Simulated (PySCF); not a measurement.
Compound: β–propiolactone, C3H4O2.
SMILES with atom numbers: `[O:1]=[C:2]1[CH2:3][CH2:4][O:5]1` (hydrogens: H6, H7 on C3; H8, H9 on C4)

Computed with PySCF at PBE0/def2-SVPD, non-relativistic, on one gas-phase PBE0-D3(BJ)/def2-SVP geometry that isn't relaxed in the solvent. The solvent is an IEF-PCM continuum (van der Waals radii × 1.2), and excitations are vertical TDDFT with non-equilibrium linear response and a frozen core. Specific hydrogen bonds and non-electrostatic terms are outside this model.

Gas-phase singlets (H = HOMO, L = LUMO):

| state | E (eV) | λ (nm) | f | leading configuration |
| --- | --- | --- | --- | --- |
| S1 | 6.021 | 206 | 0.001 | H→L 98% |
| S2 | 7.698 | 161 | 0.036 | H→L+1 88% |
| S3 | 7.911 | 157 | 0.052 | H-1→L 74% |
| S4 | 8.225 | 151 | 0.008 | H-1→L+1 95% |
| S5 | 8.391 | 148 | 0.027 | H→L+2 88% |

What are the lowest 5 singlets in cyclohexane (ε = 2.017)?

```json
{"state": "S1", "E (eV)": "6.093", "λ (nm)": "203", "f": "0.001", "leading configuration": "H→L 98%", "change by rank (eV)": "+0.072"}
{"state": "S2", "E (eV)": "7.817", "λ (nm)": "159", "f": "0.076", "leading configuration": "H-1→L 62%", "change by rank (eV)": "+0.119"}
{"state": "S3", "E (eV)": "7.962", "λ (nm)": "156", "f": "0.084", "leading configuration": "H→L+1 68%", "change by rank (eV)": "+0.051"}
{"state": "S4", "E (eV)": "8.350", "λ (nm)": "148", "f": "0.009", "leading configuration": "H-1→L+1 94%", "change by rank (eV)": "+0.125"}
{"state": "S5", "E (eV)": "8.531", "λ (nm)": "145", "f": "0.001", "leading configuration": "H-2→L 96%", "change by rank (eV)": "+0.140"}
```

Give the list for chloroform (ε = 4.711), n² = 2.09.

```
state  E (eV)  λ (nm)      f  leading configuration  change by rank (eV)
   S1   6.154     201  0.001                H→L 98%               +0.133
   S2   7.818     159  0.101              H-1→L 82%               +0.120
   S3   8.072     154  0.086              H→L+1 85%               +0.161
   S4   8.417     147  0.008            H-1→L+1 81%               +0.192
   S5   8.478     146  0.000              H-2→L 83%               +0.087
```

The ground-state energy changes by -0.232 eV from gas to chloroform. By how much does the total energy of gas-phase S1 change?

E(S1) = E(S0) + excitation energy, so it changes by -0.232 + 0.133 = -0.099 eV: it is lowered less than the ground state, which is what a blue shift means. This is the vertical state, with the slow part of the continuum still set for S0.

How do the frontier levels move from gas to chloroform?

| orbital | gas (eV) | solvent (eV) | change (eV) |
| --- | --- | --- | --- |
| LUMO+2 | 1.16 | 1.38 | +0.22 |
| LUMO+1 | 0.47 | 0.79 | +0.32 |
| LUMO | -0.02 | -0.01 | +0.01 |
| HOMO | -8.35 | -8.48 | -0.13 |
| HOMO-1 | -8.99 | -8.96 | +0.03 |
| HOMO-2 | -10.50 | -10.34 | +0.16 |
| HOMO-3 | -11.47 | -11.27 | +0.20 |

The HOMO–LUMO gap goes from 8.33 to 8.46 eV. Rows go by rank; for HOMO-3, LUMO+1 and LUMO+2 the atom shares or the degeneracy differ between the runs, so the row needn't follow one orbital.

Time and hardware: 3 timed runs behind this (TDDFT PBE0/def2-SVPD; inputs of 9 atoms) took 24 to 43 s of wall time each, on one thread (processor not recorded).
